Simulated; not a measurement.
Input file:

```yaml
crystal:
  periodic: [false, false, false]
  atoms:
    - {symbol: C, position_ang: [-0.137680, 0.000000, 0.000000]}
    - {symbol: H, position_ang: [-0.500885, 1.027301, 0.000000]}
    - {symbol: H, position_ang: [-0.500885, -0.513650, 0.889668]}
    - {symbol: H, position_ang: [-0.500885, -0.513650, -0.889669]}
    - {symbol: H, position_ang: [0.951937, 0.000000, 0.000000]}
    - {symbol: H, position_ang: [2.191320, 0.000000, 0.000000]}
basis:
  gaussian: {orbitals: cc-pVDZ}
magnetization: {spin_polarized: false, initial_magnetization: 1}
correlation: {active_space: {window: {electrons: 3, orbitals: 5}, states: [{multiplicity: 2, weights: [1, 1, 1]}], root: 0}}
scf: {lower_state_search: full}
output: {forces: true}
```

```sh
$ dft run in.yaml --threads 1 --pin off --events-out ev --progress --plain --max-ram 2393MiB
```

Log:

```
718 factors; integrals over basis functions are off by at most 1.4e-7 eV
mean field evaluation 1: about -1105.3728 eV, gradient 1.8e1 eV
mean field evaluation 2: about -1105.3728 eV, gradient 1.8e1 eV
mean field evaluation 4: about -1106.7595 eV, gradient 2.4e0 eV
mean field evaluation 8: about -1106.8089 eV, gradient 6.8e-5 eV
mean field evaluation 16: about -1091.7292 eV, gradient 6.9e1 eV
mean field evaluation 32: about -1106.8087 eV, gradient 1.4e-1 eV
mean field -1106.80886723 eV, -40.6744756486 hartree, gradient 1.0e-6 eV, S^2 0.750000; 3 other end points of the search recorded, 0 dependent functions left out
reference -1106.80886723 eV, -40.6744756486 hartree; 6, 5 occupied and 33, 34 virtual orbitals, 718 factors
state -1107.01722667 eV, -40.6821327167 hartree
state -1099.09435643 eV, -40.3909726061 hartree
state -1097.40832003 eV, -40.3290119109 hartree
the calculation of the forces begins
Total energy: -1107.01722667 eV, -40.6821327167 hartree
Atom 0 at    -0.137680     0.000000     0.000000 Å, force    -2.323985     0.000018    -0.000000 eV/Å
Atom 1 at    -0.500885     1.027301     0.000000 Å, force     0.121708     0.074615     0.000000 eV/Å
Atom 2 at    -0.500885    -0.513650     0.889668 Å, force     0.121702    -0.037316     0.064630 eV/Å
Atom 3 at    -0.500885    -0.513650    -0.889669 Å, force     0.121702    -0.037316    -0.064630 eV/Å
Atom 4 at     0.951937     0.000000     0.000000 Å, force     1.010770    -0.000000     0.000000 eV/Å
Atom 5 at     2.191320     0.000000     0.000000 Å, force     0.948102     0.000000     0.000000 eV/Å
Dipole moment:    -0.092133     0.000000    -0.000000 e Å
```

Natural occupations, averaged over the states: 1.6339 0.9894 0.3354 0.0330 0.0083.

Forces (eV/Å):
```
C   -2.324  0.000  0.000
H    0.122  0.075  0.000
H    0.122 -0.037  0.065
H    0.122 -0.037 -0.065
H    1.011  0.000  0.000
H    0.948  0.000  0.000
```

Ran on 1 thread of AMD EPYC 7R13, shared host: 1.1 s wall, 0.1 GiB peak host memory.
